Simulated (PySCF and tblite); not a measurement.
Molecule: C4H9N, numbered as in [CH2:1]1[CH2:2][CH2:3][NH:4][CH2:5]1; H are named by their carrier, a and b as at the first point (Å):

```
C1      -1.012   -0.636   -0.196
C2       0.451   -1.087   -0.344
C3       1.250    0.084    0.229
N4       0.452    1.222   -0.185
C5      -0.926    0.869    0.114
H1a     -1.511   -1.165    0.615
H1b     -1.569   -0.818   -1.112
H2a      0.700   -1.211   -1.396
H2b      0.656   -2.020    0.177
H3a      2.255    0.157   -0.189
H3b      1.330   -0.011    1.326
H4       0.734    2.086    0.264
H5a     -1.596    1.465   -0.509
H5b     -1.189    1.050    1.170
```

The ring 1–2–3–4–5 is held at Altona–Sundaralingam phase angles P (ν_j = ν_max cos(P + 144°(j − 2)), ν_j about the bond from ring atom j to j + 1, counted from 0) and the rest relaxed at GFN2-xTB. Energies: PBE0/pcSseg-1 + D3(BJ). Couplings: B3LYP/6-31G* with H pcJ-1, gas phase, for ¹H. Programs: tblite and PySCF.

³J(H3a,H4) against the H–C3–N4–H torsion:

```
torsion °  J (Hz)
       71     0.1
       79       ?
       80    -0.5
      102     0.6
      104     1.3
      132     7.5
      135     8.4
      157    13.6
      158    13.6
      166    14.5
```

**Question.** Fit J = A cos²φ + B cos φ + C to the complete rows and predict the withheld coupling.

**Answer.** A = 12.90, B = -3.05, C = -0.33 Hz (9 points, rms 0.16 Hz). At 79°, cos φ = 0.191 and J = -0.4 Hz; the calculation gave -0.5 Hz. The curve holds between 71° and 166° alone.

The scan took 120 s on 1 thread of AMD EPYC 9R45 96-Core (shared host) (rough), peak memory 0.76 GiB, launched as `OMP_NUM_THREADS=1 python ens_run.py task.json out`.
